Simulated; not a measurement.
Coupled-cluster diagnostics for the cluster C4H⁺.

Geometry of the singlet (PBE0-D4/def2-TZVP):

Cartesian coordinates in Å:
```
C 1.0979 0.6964 0.2134
C 0.0605 0.0386 0.0116
C -2.1368 -1.3563 -0.4149
C -1.0180 -0.6466 -0.1981
H 1.9964 1.2679 0.3881
```

Correlated methods freeze 4 core orbitals. Another isomer (triplet) lies 0.55 eV lower at PBE0-D4/def2-TZVP; other spin states weren't run for this one.

**Question.** Estimate the CCSD(T) correlation energy, the shares of MP2 and (T), T1 and the reference's ⟨S²⟩ for: charge 1, singlet, own geometry in def2-TZVPP; and the rough time on 4 threads of Arm Neoverse V1 on a shared host.

**Answer.** 
```tsv
state	basis	correlation (eV)	MP2 share (%)	(T) share (%)	T1	⟨S²⟩ (pure)	wall time	remarks
charge 1, singlet, own geometry	def2-TZVPP	-15.936	88.3	6.2	0.027	0.00 (0.00)	21 s	large T1, restricted SCF unstable
```
Customary marks for T1 are 0.02 (closed shells), 0.045 (open shells) and about 0.05 (3d metals). T1 exceeds 0.02 in 1 of 1 rows and 0.045 in 0; the higher it lies, the less the single-reference result can be trusted.
